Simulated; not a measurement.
`NCSP` and `NCSCO` differ in one atom or group.

PBE0-D4/def2-TZVP geometries, multiplicity 1. Each molecule was computed in one conformer, which needn't be the lowest.

| property | `NCSP` |
| --- | --- |
| size of the dipole moment (PBE/def2-TZVPP) / D | 0.65 |
| size of the dipole moment (ωB97M-V/def2-TZVPP) / D | 0.69 |
| LUMO energy (B3LYP/def2-TZVPP) / eV | -0.41 |
| LUMO energy (PBE0/def2-TZVPP) / eV | -0.19 |
| LUMO energy (PBE/def2-TZVPP) / eV | -1.09 |
| HOMO energy (PBE/def2-TZVPP) / eV | -5.51 |

(1) What does the change do to each property? (An estimate is asked.)

## Answers

(1) The calculation gave: 
| property | `NCSCO` | shift |
| --- | --- | --- |
| size of the dipole moment (PBE/def2-TZVPP) / D | 0.80 | 0.15 |
| size of the dipole moment (ωB97M-V/def2-TZVPP) / D | 0.91 | 0.22 |
| LUMO energy (B3LYP/def2-TZVPP) / eV | 0.17 | 0.58 |
| LUMO energy (PBE0/def2-TZVPP) / eV | 0.48 | 0.67 |
| LUMO energy (PBE/def2-TZVPP) / eV | -0.45 | 0.64 |
| HOMO energy (PBE/def2-TZVPP) / eV | -5.41 | 0.10 |

With PBE0 the HOMO rises by 0.12 eV and the LUMO rises by 0.67 eV, so the gap widens by about 0.55 eV. PBE moves the HOMO by 0.10 eV and ωB97M-V by 0.08 eV. Dipoles are sizes alone; their direction can turn.

B3LYP here is the variant with VWN-RPA as its local correlation; programs differ in this.

Positive LUMOs are unbound, so they and the gaps depend on the basis.

Wall times of runs on species here (10 to 12 atoms): PBE0-D4/def2-TZVPP single point (2 runs), 3.2 to 4.5 s each on 2 to 4 threads; B97M-V/def2-TZVPP single point, 15 s on 2 threads; PBE0-D4/def2-TZVP relaxation (2 runs), 41 to 50 s each on 2 to 4 threads; PBE0-D4/def2-TZVP vibrational analysis, 3.3 min on 2 threads. The processor was Arm Neoverse V1. The hosts were shared, so the times are rough. The program was a development build.
